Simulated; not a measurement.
Consider the substitution at a C–C bond: `CC(C)CC(=O)O` + `PS` → `CSP` + `CCCC(=O)O`.

Isolated molecules relaxed with PBE0-D4/def2-TZVP; ΔE leaves out vibrations. CCSD(T)/CBS adds triple-zeta CCSD(T) − MP2 to the extrapolated MP2 energy (def2 sets, frozen cores). This one scheme is used for every species. Functionals use def2-TZVPP. B3LYP here is the variant with VWN-RPA as its local correlation; programs differ in this. Each species was taken in one conformer, which may not be the lowest.

`CC(C)CC(=O)O`:

Z-matrix (Å, degrees):
```
C
C 1 1.521
H 1 1.094 2 110.8
H 1 1.093 2 111.5 3 -120.2
H 1 1.093 2 110.9 3 119.5
C 2 1.521 1 111.2 3 -61.6
C 2 1.532 1 109.8 3 61.9
H 2 1.095 1 108.5 3 179.2
H 6 1.092 2 110.8 1 -57.9
H 6 1.093 2 111.9 1 -178.2
H 6 1.094 2 110.8 1 61.7
C 7 1.499 2 113.4 1 177.5
H 7 1.092 2 110.5 1 -62.1
H 7 1.095 2 109.3 1 57.0
O 12 1.201 7 126.0 2 119.0
O 12 1.347 7 111.9 2 -60.8
H 16 0.967 12 106.4 7 179.7
```

`PS`:

```xyz
5

P     0.473    0.619   -0.190
S    -0.902   -0.825    0.518
H     0.270    0.402   -1.578
H     1.632   -0.199   -0.155
H    -1.473    0.003    1.406
```

`CSP`:

```xyz
8

C     0.179   -1.261    0.540
S    -0.161    0.482    0.891
P    -0.132    1.245   -1.071
H     1.152   -1.386    0.067
H    -0.601   -1.697   -0.083
H     0.186   -1.767    1.507
H    -1.325    2.013   -1.010
H     0.701    2.371   -0.842
```

`CCCC(=O)O`:

Z-matrix (Å, degrees):
```
C
C 1 1.519
H 1 1.093 2 111.2
H 1 1.092 2 111.1 3 -120.2
H 1 1.093 2 111.4 3 119.9
C 2 1.527 1 112.9 3 -58.5
H 2 1.093 1 110.1 3 179.3
H 2 1.094 1 109.8 3 62.2
C 6 1.501 2 113.3 1 -60.8
H 6 1.095 2 109.7 1 179.1
H 6 1.091 2 111.2 1 59.7
O 9 1.201 6 125.9 2 123.8
O 9 1.347 6 112.0 2 -56.5
H 13 0.967 9 106.4 6 -179.8
```

**Question.** Is it downhill or uphill in electronic energy at CCSD(T)/CBS, and by how much? (Best estimate.)

**Answer.** Computed: Uphill: ΔE = +0.16 eV.

**Question.** What do these levels give: B3LYP-D4, ωB97X-V, B2PLYP, MP2/def2-TZVPP, CCSD/def2-TZVPP, CCSD(T)/def2-TZVPP? (An estimate is asked.)

**Answer.** The calculation gave: B3LYP-D4 0.10, ωB97X-V 0.14, B2PLYP 0.12, MP2/def2-TZVPP 0.17, CCSD/def2-TZVPP 0.19, CCSD(T)/def2-TZVPP 0.19 eV.

Largest T1 diagnostic among the species: 0.013.

In def2-TZVPP, CCSD(T) changes the Hartree–Fock value by +0.07 eV (the triples alone add −0.00 eV) and MP2 changes it by +0.06 eV.

Wall-clock times of runs on species here (5 to 17 atoms): PBE0-D4/def2-TZVPP single point (4 runs), 1.1 to 7 s each on 2 threads, plus one NVIDIA H100 GPU for 2 of the runs; wB97X-V/def2-TZVPP single point (4 runs), 3.1 to 8 s each on 2 threads, plus one NVIDIA H100 GPU for 2 of the runs; CCSD(T)/def2-TZVPP single point (4 runs), 4.2 to 36 s each on 2 threads, plus one NVIDIA H100 GPU for 2 of the runs; PBE0-D4/def2-TZVP vibrational analysis (2 runs), 20 to 78 s each on 2 threads. They ran on AMD EPYC 7R13 or Arm Neoverse V1. The hosts and some GPUs were shared, so the times are rough. The program was a development build.
